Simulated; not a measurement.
# BFH4O: a reaction over two bond lengths

Aim: map the energy of the system BH₃O + FH over two coordinates, and find its wells, ridges and stiffness.

The runs use an electronic-structure code; RKS SPW92 (LDA)/def2-TZVP.

## 1. Reference run: BFH4O, relaxed

Input file input.yaml:

```yaml
crystal:
  periodic: [false, false, false]
  atoms:
    - { symbol: B, position_ang: [-0.681968, -0.124551, -0.124755] }
    - { symbol: O, position_ang: [0.831931, 0.704159, -0.384841] }
    - { symbol: H, position_ang: [-1.152105, -0.43781, -1.190679] }
    - { symbol: H, position_ang: [-1.272039, 0.345934, 0.82298] }
    - { symbol: H, position_ang: [1.044089, -0.452409, 0.100459] }
    - { symbol: F, position_ang: [0.318306, -1.36201, 0.412257] }
    - { symbol: H, position_ang: [0.911786, 1.326687, 0.364579] }
basis:
  gaussian: { orbitals: def2-TZVP }
hamiltonian:
  xc: lda
output:
  forces: true
relax:
  f_tol: 0.02
  max_steps: 120
  constraints:
    - { distance: [0, 5] }
    - { distance: [1, 4] }
    - { distance: [0, 1] }
    - { distance: [4, 5] }
  escape_saddle: false
```

Run with:

```sh
$ dft run input.yaml --threads 1 --pin off --max-ram 2560MiB --backend cpu --events-out ev --progress --plain --runs-dir out
```

What it wrote:

```text
Warning: RAYON_NUM_THREADS=1 ignored (pool sized by the plan → 1); use --threads N
The last accepted step is kept in <dir> (removed where the run ends without a failure and the disk answers)
Engine: dft, x86_64-unknown-linux-gnu
Functional definition: SPW92
  exchange = slater_x
  correlation = pw_c
652 factors; their error is unknown
mean field evaluation 1: about -5462.4831 eV, gradient 5.4e1 eV
mean field evaluation 2: about -5445.7045 eV, gradient 1.1e2 eV
mean field evaluation 4: about -5467.3485 eV, gradient 8.3e0 eV
mean field evaluation 8: about -5467.4321 eV, gradient 3.2e-1 eV
mean field evaluation 16: about -5467.4322 eV, gradient 1.0e-5 eV
mean field -5467.43220498 eV, -200.9244275743 hartree, gradient 1.0e-5 eV, S^2 0.000000; 0 other end points of the search recorded, 0 dependent functions left out
the calculation of the forces begins
reference -5467.43223667 eV, -200.9244287389 hartree; 13, 13 occupied and 104, 104 virtual orbitals, 652 factors
relax step   1: F+E_penalty+E_count = -5467.43220498 eV  Δ(F+E_penalty+E_count) = +0.000e0 eV  max|allowed force component| = 2.368e-1 eV/Å  Δτ_max = 0.0000 Å  (26 SCF iters, accepted)
  distance B 0 - F 5 held at 1.679355 Å   reaction = +1.3607e0 eV/Å
  distance O 1 - H 4 held at 1.272076 Å   reaction = +1.3398e0 eV/Å
  distance B 0 - O 1 held at 1.745364 Å   reaction = +2.0914e0 eV/Å
  distance H 4 - F 5 held at 1.204721 Å   reaction = +1.5829e-1 eV/Å
these checks for a lower state are left out or cut short: starts, cluster_reference, orbital_swaps, neighbouring_geometries, increment
652 factors; their error is unknown
mean field -5467.43649886 eV, -200.9245853714 hartree, gradient 8.5e-6 eV, S^2 0.000000; 0 other end points of the search recorded, 0 dependent functions left out
the calculation of the forces begins
reference -5467.43653058 eV, -200.9245865373 hartree; 13, 13 occupied and 104, 104 virtual orbitals, 652 factors
relax step   2: F+E_penalty+E_count = -5467.43649886 eV  Δ(F+E_penalty+E_count) = -4.294e-3 eV  max|allowed force component| = 6.666e-2 eV/Å  Δτ_max = 0.0107 Å  (32 SCF iters, accepted)
  distance B 0 - F 5 held at 1.679355 Å   reaction = +1.4229e0 eV/Å
  distance O 1 - H 4 held at 1.272076 Å   reaction = +1.3061e0 eV/Å
  distance B 0 - O 1 held at 1.745364 Å   reaction = +2.1374e0 eV/Å
  distance H 4 - F 5 held at 1.204721 Å   reaction = +1.5113e-1 eV/Å
these checks for a lower state are left out or cut short: starts, cluster_reference, orbital_swaps, neighbouring_geometries, increment
652 factors; their error is unknown
mean field -5467.43725218 eV, -200.9246130555 hartree, gradient 8.7e-6 eV, S^2 0.000000; 0 other end points of the search recorded, 0 dependent functions left out
the calculation of the forces begins
reference -5467.43728395 eV, -200.9246142230 hartree; 13, 13 occupied and 104, 104 virtual orbitals, 652 factors
relax step   3: F+E_penalty+E_count = -5467.43725218 eV  Δ(F+E_penalty+E_count) = -7.533e-4 eV  max|allowed force component| = 2.991e-2 eV/Å  Δτ_max = 0.0084 Å  (32 SCF iters, accepted)
  distance B 0 - F 5 held at 1.679355 Å   reaction = +1.4506e0 eV/Å
  distance O 1 - H 4 held at 1.272076 Å   reaction = +1.2925e0 eV/Å
  distance B 0 - O 1 held at 1.745364 Å   reaction = +2.1782e0 eV/Å
  distance H 4 - F 5 held at 1.204721 Å   reaction = +1.4022e-1 eV/Å
these checks for a lower state are left out or cut short: starts, cluster_reference, orbital_swaps, neighbouring_geometries, increment
652 factors; their error is unknown
mean field evaluation 32: about -5467.4492 eV, gradient 3.6e-4 eV
mean field -5467.43727421 eV, -200.9246138651 hartree, gradient 8.8e-6 eV, S^2 0.000000; 0 other end points of the search recorded, 0 dependent functions left out
the calculation of the forces begins
reference -5467.43730599 eV, -200.9246150329 hartree; 13, 13 occupied and 104, 104 virtual orbitals, 652 factors
relax step   4: F+E_penalty+E_count = -5467.43727421 eV  Δ(F+E_penalty+E_count) = -2.203e-5 eV  max|allowed force component| = 4.844e-2 eV/Å  Δτ_max = 0.0082 Å  (32 SCF iters, accepted)
  distance B 0 - F 5 held at 1.679355 Å   reaction = +1.4490e0 eV/Å
  distance O 1 - H 4 held at 1.272076 Å   reaction = +1.2939e0 eV/Å
  distance B 0 - O 1 held at 1.745364 Å   reaction = +2.1644e0 eV/Å
  distance H 4 - F 5 held at 1.204721 Å   reaction = +1.4466e-1 eV/Å
these checks for a lower state are left out or cut short: starts, cluster_reference, orbital_swaps, neighbouring_geometries, increment
652 factors; their error is unknown
mean field -5467.43738667 eV, -200.9246179978 hartree, gradient 8.9e-6 eV, S^2 0.000000; 0 other end points of the search recorded, 0 dependent functions left out
the calculation of the forces begins
reference -5467.43741845 eV, -200.9246191657 hartree; 13, 13 occupied and 104, 104 virtual orbitals, 652 factors
relax step   5: F+E_penalty+E_count = -5467.43738667 eV  Δ(F+E_penalty+E_count) = -1.125e-4 eV  max|allowed force component| = 1.606e-2 eV/Å  Δτ_max = 0.0042 Å  (32 SCF iters, accepted)
  distance B 0 - F 5 held at 1.679355 Å   reaction = +1.4493e0 eV/Å
  distance O 1 - H 4 held at 1.272076 Å   reaction = +1.2920e0 eV/Å
  distance B 0 - O 1 held at 1.745364 Å   reaction = +2.1725e0 eV/Å
  distance H 4 - F 5 held at 1.204721 Å   reaction = +1.4418e-1 eV/Å
652 factors; their error is unknown
mean field evaluation 64: about -5467.4374 eV, gradient 3.2e-4 eV
mean field -5467.43738667 eV, -200.9246179978 hartree, gradient 8.8e-6 eV, S^2 0.000000; 1 other end points of the search recorded, 0 dependent functions left out
the calculation of the forces begins
reference -5467.43741845 eV, -200.9246191657 hartree; 13, 13 occupied and 104, 104 virtual orbitals, 652 factors
Total energy: -5467.43741845 eV, -200.9246191657 hartree
Atom 0 at    -0.687895    -0.121604    -0.126129 Å, force     2.754940    -0.046260     0.147347 eV/Å
Atom 1 at     0.830293     0.702701    -0.374971 Å, force    -1.669856    -2.197907     0.810366 eV/Å
Atom 2 at    -1.147638    -0.439811    -1.182106 Å, force    -0.004364    -0.001000    -0.005684 eV/Å
Atom 3 at    -1.268411     0.335452     0.817995 Å, force    -0.002904     0.003817     0.006515 eV/Å
Atom 4 at     1.043395    -0.457101     0.102128 Å, force    -0.303349     1.068747    -0.447727 eV/Å
Atom 5 at     0.309867    -1.363062     0.406307 Å, force    -0.771429     1.177659    -0.497140 eV/Å
Atom 6 at     0.920388     1.343425     0.356776 Å, force    -0.003037    -0.005055    -0.013677 eV/Å
Dipole moment:     0.160066     0.307378     0.227288 e Å
```

Run time: 3 s. Hardware: 1 thread of AMD EPYC 9R45 (Zen 5), shared host; peak memory 0.17 GiB.

Relaxation path:

```csv
step,energy from step 1 (eV),largest force component (eV/Å)
1,0.0000,0.2368
2,-0.0043,0.0667
3,-0.0050,0.0299
4,-0.0051,0.0484
5,-0.0052,0.0161
```

Close pairs (by a distance rule), those that changed most:

```
 bond  before (Å)  after (Å)  change (Å)
B1–H4       1.212      1.199      -0.013
B1–H3       1.206      1.195      -0.012
O2–H7       0.978      0.977      -0.001
```

## 2. Plan of the scan

First coordinate, distance B1–F6 (bond that forms): 13 values from 1.296 to 3.096 Å. Second coordinate, distance H5–F6 (bond that breaks): 13 values from 0.819 to 2.319 Å.

Relaxed at each point: all other coordinates. Energies count from a guessed transition structure relaxed with its forming and breaking bonds held. Points are written as (first, second).

Below, 3 of the grid's runs; all are launched alike.

## 3. The run at (1.899 Å, 0.819 Å)

Input file input.yaml:

```yaml
crystal:
  periodic: [false, false, false]
  atoms:
    - { symbol: B, position_ang: [-0.574132, 0.128743, -0.173275] }
    - { symbol: O, position_ang: [0.580207, 0.860195, -0.404213] }
    - { symbol: H, position_ang: [-1.040353, -0.419948, -1.139764] }
    - { symbol: H, position_ang: [-1.2311, 0.349537, 0.817122] }
    - { symbol: H, position_ang: [1.06452, -0.999838, 0.132976] }
    - { symbol: F, position_ang: [0.405418, -1.37944, 0.4367] }
    - { symbol: H, position_ang: [0.79544, 1.460752, 0.330454] }
basis:
  gaussian: { orbitals: def2-TZVP }
hamiltonian:
  xc: lda
output:
  forces: true
relax:
  f_tol: 0.02
  max_steps: 50
  escape_saddle: false
  constraints: [{ distance: [0, 5] }, { distance: [4, 5] }]
scf:
  lower_state_search: "off"
```

Run with:

```sh
$ dft run input.yaml --threads 1 --pin off --max-ram 2560MiB --backend cpu --events-out ev --progress --plain --runs-dir out
```

What it wrote:

```text
Warning: RAYON_NUM_THREADS=1 ignored (pool sized by the plan → 1); use --threads N
[... 5 set-up lines as earlier in the session ...]
these checks for a lower state are left out or cut short: stability, starts, cluster_reference, orbital_swaps, neighbouring_geometries, increment
652 factors; their error is unknown
mean field evaluation 1: about -5460.6953 eV, gradient 6.2e1 eV
mean field evaluation 2: about -5440.5424 eV, gradient 1.2e2 eV
mean field evaluation 4: about -5467.1075 eV, gradient 8.3e0 eV
mean field evaluation 8: about -5467.1914 eV, gradient 3.2e-1 eV
mean field evaluation 16: about -5467.1915 eV, gradient 1.5e-5 eV
mean field -5467.19152641 eV, -200.9155828000 hartree, gradient 8.4e-6 eV, S^2 0.000000; 0 other end points of the search recorded, 0 dependent functions left out
the calculation of the forces begins
reference -5467.19155772 eV, -200.9155839508 hartree; 13, 13 occupied and 104, 104 virtual orbitals, 652 factors
relax step   1: F+E_penalty+E_count = -5467.19152641 eV  Δ(F+E_penalty+E_count) = +0.000e0 eV  max|allowed force component| = 1.058e-1 eV/Å  Δτ_max = 0.0000 Å  (16 SCF iters, accepted)
  distance B 0 - F 5 held at 1.899001 Å   reaction = -5.7343e-1 eV/Å
  distance H 4 - F 5 held at 0.819000 Å   reaction = -1.0754e1 eV/Å
these checks for a lower state are left out or cut short: stability, starts, cluster_reference, orbital_swaps, neighbouring_geometries, increment
652 factors; their error is unknown
mean field -5467.19469972 eV, -200.9156994170 hartree, gradient 2.0e-6 eV, S^2 0.000000; 0 other end points of the search recorded, 0 dependent functions left out
the calculation of the forces begins
reference -5467.19473106 eV, -200.9157005686 hartree; 13, 13 occupied and 104, 104 virtual orbitals, 652 factors
relax step   2: F+E_penalty+E_count = -5467.19469972 eV  Δ(F+E_penalty+E_count) = -3.173e-3 eV  max|allowed force component| = 8.433e-2 eV/Å  Δτ_max = 0.0211 Å  (21 SCF iters, accepted)
  distance B 0 - F 5 held at 1.899001 Å   reaction = -5.7278e-1 eV/Å
  distance H 4 - F 5 held at 0.819000 Å   reaction = -1.0690e1 eV/Å
these checks for a lower state are left out or cut short: stability, starts, cluster_reference, orbital_swaps, neighbouring_geometries, increment
652 factors; their error is unknown
mean field evaluation 32: about -5467.1970 eV, gradient 2.1e-6 eV
mean field -5467.19696533 eV, -200.9157826767 hartree, gradient 2.1e-6 eV, S^2 0.000000; 0 other end points of the search recorded, 0 dependent functions left out
the calculation of the forces begins
reference -5467.19699671 eV, -200.9157838298 hartree; 13, 13 occupied and 104, 104 virtual orbitals, 652 factors
relax step   3: F+E_penalty+E_count = -5467.19696533 eV  Δ(F+E_penalty+E_count) = -2.266e-3 eV  max|allowed force component| = 4.785e-2 eV/Å  Δτ_max = 0.0302 Å  (21 SCF iters, accepted)
  distance B 0 - F 5 held at 1.899001 Å   reaction = -5.7530e-1 eV/Å
  distance H 4 - F 5 held at 0.819000 Å   reaction = -1.0635e1 eV/Å
these checks for a lower state are left out or cut short: stability, starts, cluster_reference, orbital_swaps, neighbouring_geometries, increment
652 factors; their error is unknown
mean field -5467.19863309 eV, -200.9158439658 hartree, gradient 2.2e-6 eV, S^2 0.000000; 0 other end points of the search recorded, 0 dependent functions left out
the calculation of the forces begins
reference -5467.19866454 eV, -200.9158451213 hartree; 13, 13 occupied and 104, 104 virtual orbitals, 652 factors
relax step   4: F+E_penalty+E_count = -5467.19863309 eV  Δ(F+E_penalty+E_count) = -1.668e-3 eV  max|allowed force component| = 2.033e-2 eV/Å  Δτ_max = 0.0476 Å  (21 SCF iters, accepted)
  distance B 0 - F 5 held at 1.899001 Å   reaction = -5.8940e-1 eV/Å
  distance H 4 - F 5 held at 0.819000 Å   reaction = -1.0582e1 eV/Å
these checks for a lower state are left out or cut short: stability, starts, cluster_reference, orbital_swaps, neighbouring_geometries, increment
652 factors; their error is unknown
mean field -5467.19865541 eV, -200.9158447860 hartree, gradient 2.1e-6 eV, S^2 0.000000; 0 other end points of the search recorded, 0 dependent functions left out
the calculation of the forces begins
reference -5467.19868686 eV, -200.9158459416 hartree; 13, 13 occupied and 104, 104 virtual orbitals, 652 factors
relax step   5: F+E_penalty+E_count = -5467.19865541 eV  Δ(F+E_penalty+E_count) = -2.232e-5 eV  max|allowed force component| = 1.898e-2 eV/Å  Δτ_max = 0.0062 Å  (22 SCF iters, accepted)
  distance B 0 - F 5 held at 1.899001 Å   reaction = -5.8946e-1 eV/Å
  distance H 4 - F 5 held at 0.819000 Å   reaction = -1.0580e1 eV/Å
Total energy: -5467.19868686 eV, -200.9158459416 hartree
Atom 0 at    -0.560955     0.143010    -0.173031 Å, force    -0.308420     0.482320    -0.200938 eV/Å
Atom 1 at     0.561025     0.908897    -0.413674 Å, force    -0.003208     0.000332     0.018983 eV/Å
Atom 2 at    -1.019355    -0.419429    -1.137505 Å, force     0.006610     0.001429     0.009791 eV/Å
Atom 3 at    -1.221083     0.339938     0.821685 Å, force     0.006895    -0.006926    -0.007005 eV/Å
Atom 4 at     1.078936    -1.099571     0.119093 Å, force     8.950915     3.578039    -4.371133 eV/Å
Atom 5 at     0.386682    -1.377038     0.457557 Å, force    -8.651691    -4.038185     4.564357 eV/Å
Atom 6 at     0.774750     1.504195     0.325875 Å, force    -0.001101    -0.017009    -0.014055 eV/Å
Dipole moment:     0.419103     0.049968     0.242581 e Å
Checks for a lower state left out: stability, starts, cluster_reference, orbital_swaps, neighbouring_geometries, increment
```

Wall time 2 s (1 thread of AMD EPYC 9R45 (Zen 5), shared host); peak memory 0.14 GiB.

Along the way:

```
step  energy from step 1 (eV)  largest force component (eV/Å)
   1                   0.0000                          0.1058
   2                  -0.0032                          0.0843
   3                  -0.0054                          0.0479
   4                  -0.0071                          0.0203
   5                  -0.0071                          0.0190
```

Close pairs (by a distance rule), those that changed most:

| bond | before (Å) | after (Å) | change (Å) |
| --- | --- | --- | --- |
| B1–O2 | 1.386 | 1.380 | -0.006 |
| B1–H3 | 1.205 | 1.207 | +0.002 |
| B1–H4 | 1.209 | 1.210 | +0.001 |
| O2–H7 | 0.973 | 0.973 | +0.000 |
| H5–F6 | 0.819 | 0.819 | +0.000 |

On the map this point reads 23 kJ/mol.

## 4. The run at (1.296 Å, 1.723 Å)

Input file input.yaml:

```yaml
crystal:
  periodic: [false, false, false]
  atoms:
    - { symbol: B, position_ang: [-0.598514, -0.298498, -0.054702] }
    - { symbol: O, position_ang: [0.780298, 0.593971, -0.32488] }
    - { symbol: H, position_ang: [-1.119722, -0.397614, -1.144202] }
    - { symbol: H, position_ang: [-1.21166, 0.346845, 0.779175] }
    - { symbol: H, position_ang: [1.264867, -0.204627, 0.025758] }
    - { symbol: F, position_ang: [0.025465, -1.347908, 0.380045] }
    - { symbol: H, position_ang: [0.859267, 1.307829, 0.338806] }
basis:
  gaussian: { orbitals: def2-TZVP }
hamiltonian:
  xc: lda
output:
  forces: true
relax:
  f_tol: 0.02
  max_steps: 50
  escape_saddle: false
  constraints: [{ distance: [0, 5] }, { distance: [4, 5] }]
scf:
  lower_state_search: "off"
```

Run with:

```sh
$ dft run input.yaml --threads 1 --pin off --max-ram 2560MiB --backend cpu --events-out ev --progress --plain --runs-dir out
```

What it wrote:

```text
Warning: RAYON_NUM_THREADS=1 ignored (pool sized by the plan → 1); use --threads N
[... 5 set-up lines as earlier in the session ...]
these checks for a lower state are left out or cut short: stability, starts, cluster_reference, orbital_swaps, neighbouring_geometries, increment
652 factors; their error is unknown
mean field evaluation 1: about -5462.3015 eV, gradient 5.8e1 eV
mean field evaluation 2: about -5451.2101 eV, gradient 1.0e2 eV
mean field evaluation 4: about -5468.0904 eV, gradient 4.8e0 eV
mean field evaluation 8: about -5468.1258 eV, gradient 3.1e-1 eV
mean field evaluation 16: about -5468.1259 eV, gradient 5.8e-6 eV
mean field -5468.12592617 eV, -200.9499213579 hartree, gradient 5.9e-6 eV, S^2 0.000000; 0 other end points of the search recorded, 0 dependent functions left out
the calculation of the forces begins
reference -5468.12595628 eV, -200.9499224645 hartree; 13, 13 occupied and 104, 104 virtual orbitals, 652 factors
relax step   1: F+E_penalty+E_count = -5468.12592617 eV  Δ(F+E_penalty+E_count) = +0.000e0 eV  max|allowed force component| = 2.981e-1 eV/Å  Δτ_max = 0.0000 Å  (15 SCF iters, accepted)
  distance B 0 - F 5 held at 1.296000 Å   reaction = -4.0583e0 eV/Å
  distance H 4 - F 5 held at 1.723000 Å   reaction = -6.6484e-1 eV/Å
these checks for a lower state are left out or cut short: stability, starts, cluster_reference, orbital_swaps, neighbouring_geometries, increment
652 factors; their error is unknown
mean field -5468.12933170 eV, -200.9500465086 hartree, gradient 1.4e-6 eV, S^2 0.000000; 0 other end points of the search recorded, 0 dependent functions left out
the calculation of the forces begins
reference -5468.12936183 eV, -200.9500476159 hartree; 13, 13 occupied and 104, 104 virtual orbitals, 652 factors
relax step   2: F+E_penalty+E_count = -5468.12933170 eV  Δ(F+E_penalty+E_count) = -3.406e-3 eV  max|allowed force component| = 2.176e-1 eV/Å  Δτ_max = 0.0076 Å  (22 SCF iters, accepted)
  distance B 0 - F 5 held at 1.296000 Å   reaction = -4.0450e0 eV/Å
  distance H 4 - F 5 held at 1.723000 Å   reaction = -6.5716e-1 eV/Å
these checks for a lower state are left out or cut short: stability, starts, cluster_reference, orbital_swaps, neighbouring_geometries, increment
652 factors; their error is unknown
mean field -5468.13365744 eV, -200.9502054768 hartree, gradient 1.5e-6 eV, S^2 0.000000; 0 other end points of the search recorded, 0 dependent functions left out
the calculation of the forces begins
reference -5468.13368759 eV, -200.9502065848 hartree; 13, 13 occupied and 104, 104 virtual orbitals, 652 factors
relax step   3: F+E_penalty+E_count = -5468.13365744 eV  Δ(F+E_penalty+E_count) = -4.326e-3 eV  max|allowed force component| = 4.200e-2 eV/Å  Δτ_max = 0.0195 Å  (21 SCF iters, accepted)
  distance B 0 - F 5 held at 1.296000 Å   reaction = -3.9421e0 eV/Å
  distance H 4 - F 5 held at 1.723000 Å   reaction = -6.5850e-1 eV/Å
these checks for a lower state are left out or cut short: stability, starts, cluster_reference, orbital_swaps, neighbouring_geometries, increment
652 factors; their error is unknown
mean field evaluation 32: about -5468.1431 eV, gradient 5.9e-1 eV
mean field -5468.13387805 eV, -200.9502135839 hartree, gradient 1.4e-6 eV, S^2 0.000000; 0 other end points of the search recorded, 0 dependent functions left out
the calculation of the forces begins
reference -5468.13390820 eV, -200.9502146921 hartree; 13, 13 occupied and 104, 104 virtual orbitals, 652 factors
relax step   4: F+E_penalty+E_count = -5468.13387805 eV  Δ(F+E_penalty+E_count) = -2.206e-4 eV  max|allowed force component| = 1.491e-2 eV/Å  Δτ_max = 0.0057 Å  (22 SCF iters, accepted)
  distance B 0 - F 5 held at 1.296000 Å   reaction = -3.9139e0 eV/Å
  distance H 4 - F 5 held at 1.723000 Å   reaction = -6.5800e-1 eV/Å
Total energy: -5468.13390820 eV, -200.9502146921 hartree
Atom 0 at    -0.614673    -0.311158    -0.056012 Å, force    -1.923030     3.162727    -1.294110 eV/Å
Atom 1 at     0.808177     0.599409    -0.332818 Å, force     0.006960     0.001661    -0.000584 eV/Å
Atom 2 at    -1.129762    -0.397207    -1.154194 Å, force    -0.007291    -0.003001     0.014914 eV/Å
Atom 3 at    -1.202962     0.344217     0.796229 Å, force     0.003244    -0.010458    -0.009950 eV/Å
Atom 4 at     1.259103    -0.199311     0.053832 Å, force     0.470909     0.446274    -0.118917 eV/Å
Atom 5 at     0.022336    -1.356994     0.368325 Å, force     1.447275    -3.592983     1.404334 eV/Å
Atom 6 at     0.857783     1.321043     0.324638 Å, force     0.001932    -0.004220     0.004313 eV/Å
Dipole moment:     0.563504     0.385126     0.227948 e Å
Checks for a lower state left out: stability, starts, cluster_reference, orbital_swaps, neighbouring_geometries, increment
```

It took 1.6 s on 1 thread of AMD EPYC 9R45 (Zen 5), shared host; peak memory 0.14 GiB.

Along the way:

```csv
step,energy from step 1 (eV),largest force component (eV/Å)
1,0.0000,0.2981
2,-0.0034,0.2176
3,-0.0077,0.0420
4,-0.0080,0.0149
```

Distances of close pairs at the start and the end, largest changes first:

```
 bond  before (Å)  after (Å)  change (Å)
B1–O2       1.665      1.712      +0.047
B1–H4       1.220      1.226      +0.006
B1–H3       1.212      1.216      +0.004
O2–H5       0.998      0.995      -0.002
O2–H7       0.978      0.977      -0.000
B1–F6       1.296      1.296      +0.000
```

Energy on the map's scale: −67 kJ/mol.

[end of part 1 of 2]
